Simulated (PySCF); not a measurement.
Task: Write Cartesian coordinates for InChI=1S/C5H11N/c1-4-2-5(4)3-6/h4-5H,2-3,6H2,1H3/t4-,5+/m1/s1 as optimised with GFN2-xTB.

Result: 
```
atom  x, y, z in Å
C1    -2.403   -0.198   -0.098
C2    -1.069    0.166    0.501
C3    -0.233    1.247   -0.120
C4     0.201   -0.188   -0.213
C5     1.414   -0.657    0.555
N6     2.605   -0.473   -0.262
H7    -2.678   -1.215    0.174
H8    -2.367   -0.129   -1.183
H9    -3.181    0.474    0.264
H10   -1.046    0.104    1.583
H11    0.317    1.907    0.535
H12   -0.604    1.732   -1.011
H13    0.112   -0.665   -1.180
H14    1.327   -1.728    0.767
H15    1.461   -0.124    1.521
H16    2.701    0.505   -0.514
H17    3.436   -0.746    0.252
```

Any rigid rotation of these coordinates is as good. Atoms count from 1 in this order. N6 (primary amine nitrogen) is pyramidal (angles 110.5°, 109.8° and 108.0°, sum 328.3°, 0.38 Å off the plane of its three neighbours). The 3-membered ring C2–C3–C4 has internal angles of 59.9° to 60.1°. Of the pairs four or more bonds apart, H10···H15 is among the closest relative to their van der Waals radii: 2.52 Å, 105 % of the sum of Bondi's values.

Bonds between heavy atoms (Å): C1–C2 1.507, C2–C3 1.500, C3–C4 1.502, C4–C5 1.510, C5–N6 1.457, C2–C4 1.499.

Structure optimised with GFN2-xTB, isolated species.

Point group: C1 (no symmetry element, even within 0.4 Å). Not checked by GFN2-xTB frequencies. One conformer, not necessarily the lowest (C3–C4–C5–N6 -89°, C4–C5–N6–H 59° and 178°).

All values are computed, not measured.

Cost: the TDDFT PBE0/def2-SVPD run behind this (17 atoms in its input) took 31 s of wall time on one thread (processor not recorded).
